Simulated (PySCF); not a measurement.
# One shape, several levels: CH4N2O (urea)

Wanted: a comparison of 6 runs (BLYP/def2-SVPD, M06-2X/def2-SVPD, PBE/def2-SVPD, TPSS/def2-SVPD, revPBE/def2-SVPD, wB97X/def2-SVPD) of CH4N2O (urea). Input form: a Python script.

The calculation is run with PySCF 2.14.0.

2 further runs of the same task are left out: 2 set aside as unsound or not needed.

## Step 1: Starting point

CH4N2O: 8 atoms, total charge 0, spin state singlet. SMILES: `NC(N)=O`. The shape is that of a PBE0-D4/def2-TZVP optimisation. This is one conformer, not always the lowest.

Bond lengths: N1–C2 1.376 Å, C2–N3 1.376 Å, C2–O4 1.211 Å, N1–H5 1.006 Å, N1–H6 1.006 Å, N3–H7 1.006 Å, N3–H8 1.006 Å. Angles: N1–C2–N3 114.1°, N1–C2–O4 122.9°, N3–C2–O4 122.9°, C2–N1–H5 113.4°, C2–N1–H6 118.4°, C2–N3–H7 113.4°, C2–N3–H8 118.4°, H5–N1–H6 115.2°, H7–N3–H8 115.2°.

## Step 2: A single-point energy at BLYP/def2-SVPD (run 1)

Input file job.py:

```python
from pyscf import gto, dft

mol = gto.M(
    atom='''
N     -0.172305     2.179232    -0.446164
C     -0.458089    -0.389510    -0.738864
N      0.616863    -1.801438     1.162805
O     -1.559289    -1.325378    -2.514167
H     -1.267118     3.199250    -1.618739
H     -0.007332     2.874444     1.315514
H      0.731570    -3.654655     0.754927
H      2.115700    -1.081944     2.084689
''',
    verbose=3,
    basis='def2-svpd',
    unit='bohr',
    charge=0,
    max_memory=1860,
)

mf = dft.RKS(mol)
mf.xc = 'blyp'
mf.conv_tol = 1e-10
mf.grids.level = 5
mf.kernel()
if not mf.converged:
    mf = mf.newton().run(mf.mo_coeff, mf.mo_occ)

e_tot = mf.e_tot
print('Final energy', e_tot)
```

Started as:

```
$ OMP_NUM_THREADS=1 python job.py
```

What it wrote:

```text
converged SCF energy = -225.068702342806
Final energy -225.06870234280612
```

Run time: 26 s. Hardware: 1 thread of Arm Neoverse V1, shared host; peak memory 0.61 GiB.

## Step 3: A single-point energy at M06-2X/def2-SVPD (run 2)

Input file input.xyz:

```xyz
8

N     -0.091180     1.153200    -0.236100
C     -0.242410    -0.206120    -0.390990
N      0.326430    -0.953280     0.615330
O     -0.825140    -0.701360    -1.330440
H     -0.670530     1.692970    -0.856600
H     -0.003880     1.521090     0.696140
H      0.387130    -1.933960     0.399490
H      1.119580    -0.572540     1.103170
```

Input file job.py:

```python
# NC(N)=O
from pyscf import gto, dft

mol = gto.M(
    atom='input.xyz',
    basis='def2-svpd',
    verbose=4,
    max_memory=1860,
)

calc0 = dft.RKS(mol)
calc0.xc = 'm06-2x'
calc0.conv_tol = 1e-10
calc0.grids.level = 5
calc0.kernel()
if not calc0.converged:
    calc0 = calc0.newton().run(calc0.mo_coeff, calc0.mo_occ)

e_tot = calc0.e_tot
print('E = %.10f Eh' % e_tot)
```

Started as:

```
$ OMP_NUM_THREADS=1 python job.py
```

What it wrote:

```text
PySCF version 2.14.0

[... 79 lines left out ...]
converged SCF energy = -225.027260106981
E = -225.0272601070 Eh
```

Wall time 58 s (1 thread of Arm Neoverse V1, shared host); peak memory 0.66 GiB.

Run 3 isn't shown in full; the table further down has it.

## Step 4: The energy at TPSS/def2-SVPD (run 4)

input.xyz is that of step 3.

Input file run.py:

```python
from pyscf import gto, dft

system = gto.M(
    atom='input.xyz',
    max_memory=1860,
    basis='def2-svpd',
    verbose=3,
)

myscf = dft.RKS(system)
myscf.xc = 'tpss'
myscf.conv_tol = 1e-10
myscf.grids.level = 5
myscf.kernel()
if not myscf.converged:
    myscf = myscf.newton().run(myscf.mo_coeff, myscf.mo_occ)

e_final = myscf.e_tot
print('Final energy', e_final)
```

Started as:

```
$ OMP_NUM_THREADS=1 python run.py
```

What it wrote:

```text
converged SCF energy = -225.153444548995
Final energy -225.15344454899477
```

It took 58 s on 1 thread of Arm Neoverse V1, shared host; peak memory 0.65 GiB.

Run 5 isn't shown in full; the table further down has it.

## Step 5: The energy at wB97X/def2-SVPD (run 6)

Input file run.py:

```python
from pyscf import gto, dft

mol = gto.Mole()
mol.atom = '''
N   -0.091180   1.153200  -0.236100
C   -0.242410  -0.206120  -0.390990
N    0.326430  -0.953280   0.615330
O   -0.825140  -0.701360  -1.330440
H   -0.670530   1.692970  -0.856600
H   -0.003880   1.521090   0.696140
H    0.387130  -1.933960   0.399490
H    1.119580  -0.572540   1.103170
'''
mol.max_memory = 1860
mol.basis = 'def2-svpd'
mol.verbose = 3
mol.build()

myscf = dft.RKS(mol)
myscf.xc = 'wb97x'
myscf.grids.level = 5
myscf.conv_tol = 1e-10
myscf.kernel()
if not myscf.converged:
    myscf = myscf.newton().run(myscf.mo_coeff, myscf.mo_occ)

energy = myscf.e_tot
print('E(%s) = %.9f' % ('WB97X', energy))
```

Started as:

```
$ OMP_NUM_THREADS=1 python run.py
```

What it wrote:

```text
converged SCF energy = -225.072328781506
E(WB97X) = -225.072328782
```

Wall time 37 s (1 thread of Arm Neoverse V1, shared host); peak memory 0.61 GiB.

## Step 6: Overview of the runs

```csv
run,level,energy (Eh),dipole moment (D),HOMO energy (eV),LUMO energy (eV),wall time
1,BLYP/def2-SVPD,-225.068702,3.79,-5.89,-0.40,26 s
2,M06-2X/def2-SVPD,-225.027260,3.89,-9.20,0.75,58 s
3,PBE/def2-SVPD,-224.877811,3.79,-5.96,-0.33,24 s
4,TPSS/def2-SVPD,-225.153445,3.79,-6.02,-0.12,58 s
5,revPBE/def2-SVPD,-225.066581,3.77,-5.90,-0.33,24 s
6,wB97X/def2-SVPD,-225.072329,3.92,-10.15,2.38,37 s
```

## Step 7: Summary of results

| quantity | value |
| --- | --- |
| run 6: total energy | -225.07233 Eh |
| run 6: dipole moment | 3.92 D |
| run 6: HOMO energy | -10.15 eV |
| run 6: LUMO energy | 2.38 eV |
| run 6: HOMO–LUMO gap | 12.54 eV |

The dipole moment (its size) runs from 3.77 D (revPBE/def2-SVPD) to 3.92 D (wB97X/def2-SVPD). The HOMO–LUMO gap runs from 5.49 eV (BLYP/def2-SVPD) to 12.54 eV (wB97X/def2-SVPD). Totals of different functionals can't be ranked against each other. All runs together took 3.8 min, the longest 58 s.
